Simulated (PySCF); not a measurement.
# CH2F2 (difluoromethane): levels of theory compared

Aim: a comparison of 6 runs (HF/STO-3G, HF/3-21G, B3LYP/6-31G*, B2PLYP/aug-cc-pVDZ, wB97M-V/aug-cc-pVDZ, SCS-MP2/aug-cc-pVDZ) of CH2F2 (difluoromethane). 

The results are computed with PySCF 2.14.0.

1 further run of the same task is left out (set aside as unsound or not needed).

**1. The system as given**

CH2F2: 5 atoms, total charge 0, spin state singlet. SMILES: `FCF`. The C2–H5 distance was set to 2.406 Å, away from the relaxed value. At this shape a bond of the SMILES string is far longer than usual.

Bond lengths: F1–C2 1.351 Å, C2–F3 1.351 Å, C2–H4 1.093 Å. Angles: F1–C2–F3 108.6°, F1–C2–H4 108.8°, F3–C2–H4 108.8°.

**2. The energy at HF/STO-3G (run 1)**

calc.py reads:

```python
from pyscf import gto

mol = gto.Mole()
mol.atom = '''
F   -1.259544  -0.866143   1.452876
C   -0.176144  -1.074243   0.672276
F    0.904256  -1.236543   1.467776
H   -0.328944  -1.990243   0.095076
H    0.165300   0.864200  -0.711100
'''
mol.basis = 'sto-3g'
mol.verbose = 3
mol.max_memory = 1860
mol.build()

mf = mol.RHF()
mf.conv_tol = 1e-10
mf.kernel()
if not mf.converged:
    mf = mf.newton().run(mf.mo_coeff, mf.mo_occ)

etot = mf.e_tot
print('E = %.10f Eh' % etot)
```

The run is started by

```
OMP_NUM_THREADS=1 python calc.py
```

The program printed:

```text
converged SCF energy = -234.331866239271
E = -234.3318662393 Eh
```

It took 0.58 s on 1 thread of Arm Neoverse V2, shared host; peak memory 0.12 GiB.

**3. The energy at HF/3-21G (run 2)**

run.py reads:

```python
from pyscf import gto, scf

system = gto.Mole()
system.atom = '''
F       -1.259544      -0.866143       1.452876
C       -0.176144      -1.074243       0.672276
F        0.904256      -1.236543       1.467776
H       -0.328944      -1.990243       0.095076
H        0.165300       0.864200      -0.711100
'''
system.max_memory = 1860
system.verbose = 4
system.basis = '3-21g'
system.build()

mf = scf.RHF(system)
mf.conv_tol = 1e-10
mf.kernel()
if not mf.converged:
    mf = mf.newton().run(mf.mo_coeff, mf.mo_occ)

e_final = mf.e_tot
print(f'total energy: {e_final:.8f} hartree')
```

The run is started by

```
OMP_NUM_THREADS=1 python run.py
```

The program printed:

```text
PySCF version 2.14.0

[INPUT] num. atoms = 5
[INPUT] num. electrons = 26
[INPUT] charge = 0
[INPUT] spin (= nelec alpha-beta = 2S) = 0
[INPUT] symmetry False subgroup None
[INPUT] Mole.unit = angstrom
[INPUT] Symbol           X                Y                Z      unit          X                Y                Z       unit  Magmom
[INPUT]  1 F     -1.259544000000  -0.866143000000   1.452876000000 AA   -2.380193201839  -1.636773054709   2.745537732954 Bohr   0.0
[INPUT]  2 C     -0.176144000000  -1.074243000000   0.672276000000 AA   -0.332863918485  -2.030025061231   1.270417520118 Bohr   0.0
[INPUT]  3 F      0.904256000000  -1.236543000000   1.467776000000 AA    1.708796186495  -2.336727611248   2.773694652210 Bohr   0.0
[INPUT]  4 H     -0.328944000000  -1.990243000000   0.095076000000 AA   -0.621614070319  -3.761014191333   0.179667601019 Bohr   0.0
[INPUT]  5 H      0.165300000000   0.864200000000  -0.711100000000 AA    0.312371728391   1.633101316849  -1.343784247178 Bohr   0.0

nuclear repulsion = 74.0490949732479
number of shells = 19
number of NR pGTOs = 51
number of NR cGTOs = 31
basis = 3-21g
ecp = {}

******** <class 'pyscf.scf.hf.RHF'> ********
method = RHF
initial guess = minao
damping factor = 0
level_shift factor = 0
DIIS = <class 'pyscf.scf.diis.CDIIS'>
diis_start_cycle = 1
diis_space = 8
diis_damp = 0
SCF conv_tol = 1e-10
SCF conv_tol_grad = None
SCF max_cycles = 50
direct_scf = True
direct_scf_tol = 1e-13
Set gradient conv threshold to 1e-05
Initial guess from minao.
init E= -236.338812789676
  HOMO = -0.21666396840914  LUMO = -0.0494052109205816  gap/eV = 4.55134
cycle= 1 E= -236.223438878621  delta_E= 0.115  |g|= 0.735  |ddm|= 1.88
  HOMO = -0.371241945917579  LUMO = -0.0699055964244302  gap/eV = 8.19978
cycle= 2 E= -236.312069497688  delta_E= -0.0886  |g|= 0.567  |ddm|= 1.09
  HOMO = -0.343557954797026  LUMO = -0.0170738149633367  gap/eV = 8.88409
cycle= 3 E= -236.390519785715  delta_E= -0.0785  |g|= 0.043  |ddm|= 0.449
  HOMO = -0.355033157674008  LUMO = -0.00352771191049683  gap/eV = 9.56495
cycle= 4 E= -236.39166088254  delta_E= -0.00114  |g|= 0.0134  |ddm|= 0.0686
  HOMO = -0.352086706639631  LUMO = -0.00285984650596927  gap/eV = 9.50295
cycle= 5 E= -236.39179443637  delta_E= -0.000134  |g|= 0.00482  |ddm|= 0.0292
  HOMO = -0.351905735416274  LUMO = -0.00289349276672723  gap/eV = 9.49711
cycle= 6 E= -236.391805454852  delta_E= -1.1e-05  |g|= 0.00116  |ddm|= 0.00739
  HOMO = -0.352116768374486  LUMO = -0.00257718451095101  gap/eV = 9.51146
cycle= 7 E= -236.391806545131  delta_E= -1.09e-06  |g|= 0.000231  |ddm|= 0.00259
  HOMO = -0.35208385930098  LUMO = -0.00260360978575402  gap/eV = 9.50984
cycle= 8 E= -236.391806583175  delta_E= -3.8e-08  |g|= 4.33e-05  |ddm|= 0.000446
  HOMO = -0.352090521631815  LUMO = -0.00259906587484782  gap/eV = 9.51015
cycle= 9 E= -236.39180658447  delta_E= -1.29e-09  |g|= 8.74e-06  |ddm|= 9e-05
  HOMO = -0.352090449836679  LUMO = -0.00260062939456507  gap/eV = 9.51010
cycle= 10 E= -236.391806584531  delta_E= -6.13e-11  |g|= 1.72e-06  |ddm|= 1.94e-05
  HOMO = -0.352090491345588  LUMO = -0.00260022704836604  gap/eV = 9.51011
Extra cycle  E= -236.391806584532  delta_E= -1.48e-12  |g|= 7.96e-07  |ddm|= 2.4e-06
converged SCF energy = -236.391806584532
total energy: -236.39180658 hartree
```

Wall time 0.5 s (1 thread of Arm Neoverse V2, shared host); peak memory 0.1 GiB.

Run 3 isn't shown in full; the table further down has it.

**4. The energy at B2PLYP/aug-cc-pVDZ (run 4)**

calc.py reads:

```python
from pyscf import gto, dft, mp

molecule = gto.Mole()
molecule.atom = '''
F       -1.259544      -0.866143       1.452876
C       -0.176144      -1.074243       0.672276
F        0.904256      -1.236543       1.467776
H       -0.328944      -1.990243       0.095076
H        0.165300       0.864200      -0.711100
'''
molecule.verbose = 4
molecule.spin = 0
molecule.basis = 'aug-cc-pvdz'
molecule.max_memory = 1860
molecule.build()

mf = dft.RKS(molecule, xc='0.53*HF + 0.47*B88, 0.73*LYP')
mf.grids.level = 5
mf.conv_tol = 1e-10
mf.kernel()
if not mf.converged:
    mf = mf.newton().run(mf.mo_coeff, mf.mo_occ)

pt = mp.MP2(mf, frozen=3).run()
e_tot = mf.e_tot + 0.27 * pt.e_corr
print('PT2 part  %.8f' % (0.27 * pt.e_corr))
print('E(%s) = %.9f' % ('B2PLYP', e_tot))
```

The run is started by

```
OMP_NUM_THREADS=1 python calc.py
```

The program printed:

```text
PySCF version 2.14.0

[INPUT] num. atoms = 5
[INPUT] num. electrons = 26
[INPUT] charge = 0
[INPUT] spin (= nelec alpha-beta = 2S) = 0
[INPUT] symmetry False subgroup None
[INPUT] Mole.unit = angstrom
[INPUT] Symbol           X                Y                Z      unit          X                Y                Z       unit  Magmom
[INPUT]  1 F     -1.259544000000  -0.866143000000   1.452876000000 AA   -2.380193201839  -1.636773054709   2.745537732954 Bohr   0.0
[INPUT]  2 C     -0.176144000000  -1.074243000000   0.672276000000 AA   -0.332863918485  -2.030025061231   1.270417520118 Bohr   0.0
[INPUT]  3 F      0.904256000000  -1.236543000000   1.467776000000 AA    1.708796186495  -2.336727611248   2.773694652210 Bohr   0.0
[INPUT]  4 H     -0.328944000000  -1.990243000000   0.095076000000 AA   -0.621614070319  -3.761014191333   0.179667601019 Bohr   0.0
[INPUT]  5 H      0.165300000000   0.864200000000  -0.711100000000 AA    0.312371728391   1.633101316849  -1.343784247178 Bohr   0.0

[... 62 lines left out ...]
converged SCF energy = -238.470319457426
[... 1 line left out ...]
******** <class 'pyscf.mp.mp2.RMP2'> ********
nocc = 10, nmo = 84
frozen orbitals 3
E(RMP2) = -239.205914921733  E_corr = -0.735595464307434
E(SCS-RMP2) = -239.193203965957  E_corr = -0.722884508531091
E_corr(same-spin) = -0.184419286889803
E_corr(oppo-spin) = -0.551176177417631
PT2 part  -0.19861078
E(B2PLYP) = -238.668930233
```

It took 10 s on 1 thread of Arm Neoverse V2, shared host; peak memory 0.42 GiB.

Run 5 isn't shown in full; the table further down has it.

**5. A single-point energy at SCS-MP2/aug-cc-pVDZ (run 6)**

run.py reads:

```python
from pyscf import gto, scf, mp

mol = gto.M(
    atom='''
F   -1.259544  -0.866143   1.452876
C   -0.176144  -1.074243   0.672276
F    0.904256  -1.236543   1.467776
H   -0.328944  -1.990243   0.095076
H    0.165300   0.864200  -0.711100
''',
    max_memory=1860,
    spin=0,
    basis='aug-cc-pvdz',
    verbose=4,
)

mf = scf.RHF(mol)
mf.conv_tol = 1e-10
mf.kernel()
if not mf.converged:
    mf = mf.newton().run(mf.mo_coeff, mf.mo_occ)

pt = mp.MP2(mf, frozen=3).run()
e_tot = mf.e_tot + 1.2 * pt.e_corr_os + pt.e_corr_ss / 3
print('E = %.10f Eh' % e_tot)
```

The run is started by

```
OMP_NUM_THREADS=1 python run.py
```

The program printed:

```text
PySCF version 2.14.0

[INPUT] num. atoms = 5
[INPUT] num. electrons = 26
[INPUT] charge = 0
[INPUT] spin (= nelec alpha-beta = 2S) = 0
[INPUT] symmetry False subgroup None
[INPUT] Mole.unit = angstrom
[INPUT] Symbol           X                Y                Z      unit          X                Y                Z       unit  Magmom
[INPUT]  1 F     -1.259544000000  -0.866143000000   1.452876000000 AA   -2.380193201839  -1.636773054709   2.745537732954 Bohr   0.0
[INPUT]  2 C     -0.176144000000  -1.074243000000   0.672276000000 AA   -0.332863918485  -2.030025061231   1.270417520118 Bohr   0.0
[INPUT]  3 F      0.904256000000  -1.236543000000   1.467776000000 AA    1.708796186495  -2.336727611248   2.773694652210 Bohr   0.0
[INPUT]  4 H     -0.328944000000  -1.990243000000   0.095076000000 AA   -0.621614070319  -3.761014191333   0.179667601019 Bohr   0.0
[INPUT]  5 H      0.165300000000   0.864200000000  -0.711100000000 AA    0.312371728391   1.633101316849  -1.343784247178 Bohr   0.0

nuclear repulsion = 74.0490949732479
number of shells = 34
number of NR pGTOs = 127
number of NR cGTOs = 87
basis = aug-cc-pvdz
ecp = {}

******** <class 'pyscf.scf.hf.RHF'> ********
method = RHF
initial guess = minao
damping factor = 0
level_shift factor = 0
DIIS = <class 'pyscf.scf.diis.CDIIS'>
diis_start_cycle = 1
diis_space = 8
diis_damp = 0
SCF conv_tol = 1e-10
SCF conv_tol_grad = None
SCF max_cycles = 50
direct_scf = True
direct_scf_tol = 1e-13
Set gradient conv threshold to 1e-05
[... 1 set-up line as earlier in the session ...]
init E= -237.765922944627
  HOMO = -0.216165175242866  LUMO = -0.0606922528203091  gap/eV = 4.23063
cycle= 1 E= -237.55397399287  delta_E= 0.212  |g|= 0.774  |ddm|= 1.98
  HOMO = -0.398782815216802  LUMO = -0.106215339325767  gap/eV = 7.96117
cycle= 2 E= -237.627948308219  delta_E= -0.074  |g|= 0.616  |ddm|= 0.987
  HOMO = -0.357524247424233  LUMO = -0.0385609980628585  gap/eV = 8.67943
cycle= 3 E= -237.714973415391  delta_E= -0.087  |g|= 0.0475  |ddm|= 0.456
  HOMO = -0.365695900195234  LUMO = -0.0242694349859107  gap/eV = 9.29069
cycle= 4 E= -237.716343553607  delta_E= -0.00137  |g|= 0.0144  |ddm|= 0.0924
  HOMO = -0.363150127144437  LUMO = -0.0230503825303598  gap/eV = 9.25459
cycle= 5 E= -237.716500320692  delta_E= -0.000157  |g|= 0.00421  |ddm|= 0.0308
  HOMO = -0.363016439783761  LUMO = -0.0227833804814246  gap/eV = 9.25821
cycle= 6 E= -237.716513875727  delta_E= -1.36e-05  |g|= 0.00175  |ddm|= 0.00889
  HOMO = -0.363154885097845  LUMO = -0.0227645256432547  gap/eV = 9.26249
cycle= 7 E= -237.716515293509  delta_E= -1.42e-06  |g|= 0.000387  |ddm|= 0.00266
  HOMO = -0.363156832516129  LUMO = -0.0226970970605933  gap/eV = 9.26438
cycle= 8 E= -237.716515393439  delta_E= -9.99e-08  |g|= 9.3e-05  |ddm|= 0.000707
  HOMO = -0.363149536329631  LUMO = -0.0227089388586794  gap/eV = 9.26386
cycle= 9 E= -237.716515398706  delta_E= -5.27e-09  |g|= 2.45e-05  |ddm|= 0.000159
  HOMO = -0.363148721506434  LUMO = -0.0227096666611377  gap/eV = 9.26382
cycle= 10 E= -237.716515399144  delta_E= -4.37e-10  |g|= 6.07e-06  |ddm|= 4.9e-05
  HOMO = -0.363148851222483  LUMO = -0.0227096156725004  gap/eV = 9.26382
cycle= 11 E= -237.716515399168  delta_E= -2.46e-11  |g|= 1.81e-06  |ddm|= 1.27e-05
  HOMO = -0.363148932443735  LUMO = -0.0227097599287474  gap/eV = 9.26382
Extra cycle  E= -237.71651539917  delta_E= -1.93e-12  |g|= 1.21e-06  |ddm|= 2.56e-06
converged SCF energy = -237.71651539917

******** <class 'pyscf.mp.mp2.RMP2'> ********
nocc = 10, nmo = 84
frozen orbitals 3
E(RMP2) = -238.307045770381  E_corr = -0.590530371211346
E(SCS-RMP2) = -238.295079458344  E_corr = -0.578564059173556
E_corr(same-spin) = -0.150083522630837
E_corr(oppo-spin) = -0.440446848580509
E = -238.2950794583 Eh
```

Wall time 1.4 s (1 thread of Arm Neoverse V2, shared host); peak memory 0.2 GiB.

**6. All runs side by side**

| run | level | integration grid | frozen core orbitals | energy (Eh) | dipole moment (D) of the reference | HOMO energy (eV) | LUMO energy (eV) | wall time |
| --- | --- | --- | --- | --- | --- | --- | --- | --- |
| 1 | HF/STO-3G | – | – | -234.331866 | 0.98 | -6.21 | 2.89 | 0.58 s |
| 2 | HF/3-21G | – | – | -236.391807 | 1.92 | -9.58 | -0.07 | 0.5 s |
| 3 | B3LYP/6-31G* (spherical functions) | 5 | – | -238.802514 | 1.64 | -7.04 | -3.43 | 5.1 s |
| 4 | B2PLYP/aug-cc-pVDZ | 5 | 3 | -238.668930 | 1.59 | -8.53 | -2.65 | 10 s |
| 5 | wB97M-V/aug-cc-pVDZ | 5 | – | -238.767364 | 1.50 | -9.60 | -1.79 | 44 s |
| 6 | SCS-MP2/aug-cc-pVDZ | – | 3 | -238.295079 | 1.74 | -9.88 | -0.62 | 1.4 s |

**7. What came out**

| quantity | value |
| --- | --- |
| run 6: total energy | -238.29508 Eh |
| run 6: dipole moment (Hartree–Fock density) | 1.74 D |
| run 6: HOMO energy (Hartree–Fock orbitals) | -9.88 eV |
| run 6: LUMO energy (Hartree–Fock orbitals) | -0.62 eV |
| run 6: HOMO–LUMO gap (Hartree–Fock orbitals) | 9.26 eV |
| run 6: correlation energy (3 core orbitals frozen) | -578.6 mEh |

Over runs 1, 2, 3, 4, 5 the dipole moment (its size) runs from 0.98 D (HF/STO-3G) to 1.92 D (HF/3-21G). Over runs 1, 2, 3, 4, 5 the HOMO–LUMO gap runs from 3.61 eV (B3LYP/6-31G*) to 9.51 eV (HF/3-21G). The two ends differ in method and basis. Totals of different functionals can't be ranked against each other. In run 1 the basis is minimal, so the values are rough. In all runs a closed-shell determinant meets a far-stretched bond; if it breaks into open shells, such a determinant describes it badly, and no broken-symmetry solution was shown. All runs together took 62 s, the longest 44 s.
